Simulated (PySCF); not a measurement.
# vinyl formate (SMILES C=COC=O)

Geometry:
| atom | x (Å) | y (Å) | z (Å) |
| --- | --- | --- | --- |
| C1 | -1.650 | -0.022 | 0.210 |
| C2 | -0.482 | -0.294 | -0.341 |
| O3 | 0.544 | 0.621 | -0.266 |
| C4 | 1.712 | 0.305 | -0.854 |
| O5 | 1.954 | -0.701 | -1.445 |
| H6 | -1.831 | 0.912 | 0.727 |
| H7 | -2.449 | -0.746 | 0.145 |
| H8 | -0.236 | -1.205 | -0.871 |
| H9 | 2.414 | 1.135 | -0.699 |

Theory: quadratic response CAM-B3LYP/aug-cc-pVTZ first hyperpolarisability, Taylor convention, gas phase in PySCF. Geometry: PBE0-D3(BJ)/def2-TZVP.

**Question.** What is the first hyperpolarisability, and how does it disperse?

**Answer.** In au, Taylor convention; the vector part is βᵢ = ⅓ Σⱼ (βᵢⱼⱼ + βⱼᵢⱼ + βⱼⱼᵢ); β∥ is 3/5 of the vector part along the dipole, the dipole points from − to +:
| process | λ (nm) | β vector norm | β∥ | β HRS | depolarisation ratio |
| --- | --- | --- | --- | --- | --- |
| static β(0;0,0) | ∞ | 18.1 | -3.4 | 36.7 | 1.56 |
| second harmonic β(−2ω;ω,ω) | 1907 | 20.1 | -2.3 | 38.9 | 1.57 |
| Pockels β(−ω;ω,0) | 1907 | 18.7 | -3.0 | – | – |
| second harmonic β(−2ω;ω,ω) | 1064 | 26.6 | 0.5 | 44.6 | 1.60 |
| Pockels β(−ω;ω,0) | 1064 | 20.3 | -2.3 | – | – |

**Question.** Which lowest excitations, dipole and polarisabilities go with it?

**Answer.** S1 5.77 eV (f = 0.002); S2 6.42 eV (f = 0.394); S3 6.77 eV (f = 0.047); dipole 1.67 D; isotropic α 47.3 au static, 47.4 au at 1907 nm, 47.8 au at 1064 nm, 47.9 au at 953.5 nm, 49.5 au at 532 nm.

The PySCF run behind this (9 atoms in its input) took 31 s (wall time) on one thread of Intel Xeon 6975P-C, with a peak memory of 0.97 GiB. The host was shared with other jobs, which can slow a run.
